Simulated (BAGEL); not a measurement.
**One shape, several levels: OH− (hydroxide)**

Aim: a comparison of 6 runs (HF/3-21G, HF/def2-SVP, HF/pcseg-2, B3LYP/6-31G*, B3LYP/6-31+G*, B3LYP/6-311+G**) of OH− (hydroxide). 

Program for the calculation: BAGEL 1.2.2.

12 further runs of the same task are left out: 12 set aside as unsound or not needed.

### 1 The molecule

OH− has 2 atoms, charge -1, and is taken as a singlet. As SMILES, `[OH-]`. The coordinates come from a PBE0-D4/def2-TZVPD relaxation.

Bond lengths: O1–H2 0.964 Å.

### 2 The energy at HF/3-21G (run 1)

Input file job.json:

```json
{ "bagel": [

{
  "title": "molecule",
  "basis": "3-21g",
  "df_basis": "qzvpp-jkfit",
  "angstrom": false,
  "geometry": [
    { "atom": "O", "xyz": [     0.77818922,    -0.24906590,     0.40156680 ] },
    { "atom": "H", "xyz": [    -0.77818922,     0.24906590,    -0.40156680 ] }
  ]
},

{
  "title": "hf",
  "charge": -1,
  "df": false
},

{
  "title": "print",
  "file": "orbitals.molden",
  "orbitals": true
}

]}
```

Run with:

```sh
$ BAGEL_NUM_THREADS=1 BAGEL job.json > job.out
```

Log:

```text
* using 1 threads per process

  ===============================================================
  ===============================================================

  *** Geometry ***

  { "atom" : "O", "xyz" : [      0.778189,     -0.249066,      0.401567 ] },
  { "atom" : "H", "xyz" : [     -0.778189,      0.249066,     -0.401567 ] },

  Number of auxiliary basis functions:       95

  Since a DF basis is specified, we compute 2- and 3-index integrals:
    o Being stored without compression. Storage requirement is 0.000 GB

  Number of basis functions:       11
  Number of electrons      :        9

    * METHOD: MOLECULE                             0.01

  *** RHF ***

  === Nuclear Repulsion ===
     4.3935670415

      * DIIS with orbital gradients will be used.

  === RHF iteration (3-21g) ===
      0        -74.71348406          0.12888779           0.00
      1        -74.83477707          0.05418564           0.00
      2        -74.86544167          0.00475723           0.00
      3        -74.86586056          0.00074921           0.00
      4        -74.86588112          0.00007906           0.00
      5        -74.86588131          0.00000893           0.00
      6        -74.86588131          0.00000085           0.00
      7        -74.86588131          0.00000009           0.00
      8        -74.86588131          0.00000002           0.00
      9        -74.86588131          0.00000000           0.00
    * SCF iteration converged.

    * Permanent dipole moment:
           (    0.415748,    -0.133064,     0.214537) a.u.

    * METHOD: HF                                   0.02

    * METHOD: PRINT                                0.00

  ===============================================================
```

Run time: 0.2 s. Hardware: 1 thread of Arm Neoverse V2, shared host.

### 3 The energy at HF/def2-SVP (run 2)

Input file input.json:

```json
{ "bagel": [

{
  "title": "molecule",
  "basis": "svp",
  "df_basis": "qzvpp-jkfit",
  "angstrom": "true",
  "geometry": [
    { "atom": "O", "xyz": [       0.411800,      -0.131800,       0.212500 ] },
    { "atom": "H", "xyz": [      -0.411800,       0.131800,      -0.212500 ] }
  ]
},

{
  "title": "hf",
  "charge": -1,
  "df": "false"
},

{
  "title": "print",
  "file": "orbitals.molden",
  "orbitals": "true"
}

]}
```

Run with:

```sh
$ BAGEL_NUM_THREADS=1 BAGEL input.json > input.out
```

Log:

```text
* using 1 threads per process

  ===============================================================
  ===============================================================

  *** Geometry ***

  { "atom" : "O", "xyz" : [      0.778189,     -0.249066,      0.401567 ] },
  { "atom" : "H", "xyz" : [     -0.778189,      0.249066,     -0.401567 ] },

  Number of auxiliary basis functions:       95

  Since a DF basis is specified, we compute 2- and 3-index integrals:
    o Being stored without compression. Storage requirement is 0.000 GB

  Number of basis functions:       19
  Number of electrons      :        9

    * METHOD: MOLECULE                             0.01

  *** RHF ***

  === Nuclear Repulsion ===
     4.3935670399

      * DIIS with orbital gradients will be used.

  === RHF iteration (svp) ===
      0        -75.05914413          0.08577275           0.00
      1        -75.19381197          0.04822728           0.00
      2        -75.26731916          0.00350991           0.00
      3        -75.26766956          0.00045236           0.00
      4        -75.26768040          0.00009805           0.00
      5        -75.26768140          0.00002281           0.00
      6        -75.26768147          0.00000379           0.00
      7        -75.26768147          0.00000062           0.00
      8        -75.26768147          0.00000012           0.00
      9        -75.26768147          0.00000002           0.00
     10        -75.26768147          0.00000001           0.00
    * SCF iteration converged.

    * Permanent dipole moment:
           (    0.460714,    -0.147455,     0.237741) a.u.

    * METHOD: HF                                   0.04

    * METHOD: PRINT                                0.00

  ===============================================================
```

It took 0.26 s on 1 thread of Arm Neoverse V2, shared host.

Runs 3 to 5 aren't shown in full; the table further down has their settings and results.

### 4 Energy and forces at B3LYP/6-311+G(d,p) (density fitting with qzvpp-jkfit) (run 6)

Input file calc.json:

```json
{ "bagel" : [

{
  "title" : "molecule",
  "basis" : "6-311+gss.json",
  "df_basis" : "qzvpp-jkfit",
  "angstrom" : "true",
  "geometry" : [
    { "atom" : "O", "xyz" : [    0.411800,   -0.131800,    0.212500 ] },
    { "atom" : "H", "xyz" : [   -0.411800,    0.131800,   -0.212500 ] }
  ]
},
{
  "title" : "force",
  "method" : [
    { "title" : "ks", "xc_func" : "b3lyp", "charge" : -1 }
  ]
}

]}
```

The basis set 6-311+G** is read from a file made from the Basis Set Exchange's data (not shown).

Run with:

```sh
$ BAGEL_NUM_THREADS=1 BAGEL calc.json > calc.out
```

Log:

```text
* using 1 threads per process

  ===============================================================
  ===============================================================

  *** Geometry ***

  { "atom" : "O", "xyz" : [      0.778189,     -0.249066,      0.401567 ] },
  { "atom" : "H", "xyz" : [     -0.778189,      0.249066,     -0.401567 ] },

  Number of auxiliary basis functions:       95

  Since a DF basis is specified, we compute 2- and 3-index integrals:
    o Being stored without compression. Storage requirement is 0.001 GB

  Number of basis functions:       28
  Number of electrons      :        9

    * METHOD: MOLECULE                             0.01

  The gradients will be computed analytically.

  *** Kohn-Sham DFT ***

    * Removing 1506 points whose weight is below 1.00e-10
    * Grid points: 28306

  === Nuclear Repulsion ===
     4.3935670399

       - DIIS with orbital gradients will be used.

  === KS iteration (b3lyp / 6-311+gss.json) ===
      0        -61.57682563          0.52401932           0.02
      1        -65.12519097          0.26996361           0.02
      2        -68.93553591          0.42037538           0.02
      3        -73.54029777          0.27113068           0.02
      4        -74.10051594          0.25211517           0.02
      5        -74.09338070          0.25424182           0.02
      6        -74.25677596          0.24277965           0.02
      7        -75.48417860          0.11647011           0.02
      8        -75.81359231          0.02295537           0.02
      9        -75.82728758          0.00151353           0.02
     10        -75.82734503          0.00006360           0.02
     11        -75.82734518          0.00000764           0.02
     12        -75.82734518          0.00000240           0.02
     13        -75.82734518          0.00000006           0.02
     14        -75.82734518          0.00000001           0.02
     15        -75.82734518          0.00000000           0.02
    * SCF iteration converged.

    * Permanent dipole moment:
           (    0.594804,    -0.190372,     0.306938) a.u.

  * Nuclear energy gradient

    o Atom   0
        x         -0.0021416533
        y          0.0006868465
        z         -0.0011025584
    o Atom   1
        x          0.0021401937
        y         -0.0006849025
        z          0.0011044726
  * Gradient computed with                              0.16

    * METHOD: FORCE                                0.50

  ===============================================================
```

Run time: 0.66 s. Hardware: 1 thread of Arm Neoverse V2, shared host.

### 5 Overview of the runs

```
run                                                                  level  integral approximation  Cartesian functions  energy (Eh)  wall time
  1                                                               HF/3-21G                    none                   no   -74.865881      0.2 s
  2                                                            HF/def2-SVP                    none                   no   -75.267681     0.26 s
  3                                                             HF/pcseg-2                    none                   no   -75.402984     0.54 s
  4   B3LYP/6-31G* (density fitting with qzvpp-jkfit, Cartesian functions)             qzvpp-jkfit                  yes   -75.720330     0.48 s
  5  B3LYP/6-31+G* (density fitting with qzvpp-jkfit, spherical functions)             qzvpp-jkfit                   no   -75.795266     0.54 s
  6                     B3LYP/6-311+G** (density fitting with qzvpp-jkfit)             qzvpp-jkfit                   no   -75.827345     0.66 s
```

### 6 Results

```
                       quantity         value
            run 6: total energy  -75.82735 Eh
run 6: largest force on an atom    0.129 eV/Å
```

In words: Over runs 1, 2, 3 the HOMO–LUMO gap runs from 11.74 eV (HF/pcseg-2) to 17.56 eV (HF/3-21G). The empty levels of an anion lie above zero and hang on the basis. In run 1 the HOMO lies above zero, so the outermost electron may be held by the basis alone. All runs together took 2.7 s, the longest 0.66 s.
